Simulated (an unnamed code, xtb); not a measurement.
System: trans-ethylamine, C$_{2}$H$_{7}$N, charge 0, multiplicity 1. SMILES: CCN

Atoms: C1, C2, N3, H4, H5, H6, H7, H8, H9, H10. Bonds: C1-C2, C1-H4, C1-H5, C1-H6, C2-N3, C2-H7, C2-H8, N3-H9, N3-H10.

Optimised bond lengths (Å) and angles (degrees) at several levels: GFN-FF with xtb; GFN2-xTB with xtb; B3LYP-D3(BJ)/def2-TZVP with the unnamed code.

| coordinate | GFN-FF | GFN2-xTB | B3LYP-D3(BJ)/def2-TZVP |
|---|---|---|---|
| C1-C2 | 1.516 | 1.532 | 1.528 |
| C1-H4 | 1.092 | 1.087 | 1.093 |
| C2-N3 | 1.452 | 1.452 | 1.463 |
| N3-H9 | 1.013 | 1.015 | 1.014 |
| C2-C1-H4 | 112.1 | 110.4 | 111.4 |
| C2-C1-H5 | 111.1 | 110.4 | 110.9 |
| H4-C1-H5 | 107.6 | 108.5 | 107.9 |
| H5-C1-H6 | 107.1 | 108.5 | 107.8 |
| C1-C2-N3 | 113.1 | 114.8 | 115.7 |
